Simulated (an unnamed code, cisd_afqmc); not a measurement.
System: C₂H₃F, charge 0, singlet. C2H3F (fluoroethene, SMILES C=CF).
B3LYP-D3(BJ)/def2-TZVP minimum from the unnamed code:
```xyz
6

C      0.0048     0.4339    -0.0020
C      1.1838    -0.1536     0.0049
F     -1.1460    -0.2672    -0.0028
H     -0.1758     1.5010    -0.0077
H      1.2800    -1.2303     0.0104
H      2.0778     0.4520     0.0052
```
Charge 0, spin multiplicity 1.

Atomisation energy term by term, kcal/mol (programs: unnamed code, cisd_afqmc). Radicals and triplets start from unrestricted determinants; spin-orbit coupling is neglected. Correlated methods leave the cores frozen. Rows without X2C or -DK are non-relativistic. The Monte Carlo rows (phaseless AFQMC, CISD trial, step 0.005/hartree) carry one-sigma bars that omit the constraint's bias. Outlying blocks are dropped, and bars are widened where a walk drifts. Over all cases where full CI ran beside it in this data, AFQMC minus full CI had a median of +0.1 mEh and passed +0.4 mEh in a tenth of the cases. CBS(X,Y): correlation extrapolated as X^-3, Hartree-Fock from the larger set (Q,5: extrapolated as (X+1)exp(-9√X)). A bracket is a step between two methods taken in the basis named. 'core' is core correlation in cc-pwCVTZ, 'X2C' scalar relativity in cc-pVTZ-DK, both at CCSD(T). Where a partner has so few electrons that a lower coupled-cluster level is exact, that level stands in.

| term | basis | kcal/mol |
|---|---|---|
| Hartree-Fock | CBS(cc-pVQZ,cc-pV5Z) | 418.92 |
| CCSD correlation | CBS(cc-pVQZ,cc-pV5Z) | 142.16 |
| (T) | CBS(cc-pVQZ,cc-pV5Z) | 10.38 |
| CCSDT(Q) - CCSD(T) | cc-pVDZ | 0.60 |
| core correlation | cc-pwCVTZ | 2.36 |
| scalar relativity | X2C, cc-pVTZ-DK | -0.51 |
| minus zero-point energy | B3LYP-D3(BJ)/def2-TZVP, harmonic | -27.57 |
| sum: D0 |  | 546.3 |

The step beyond CCSD(T) by other levels: AFQMC/CISD in cc-pVDZ 0.55 ± 0.27 kcal/mol.
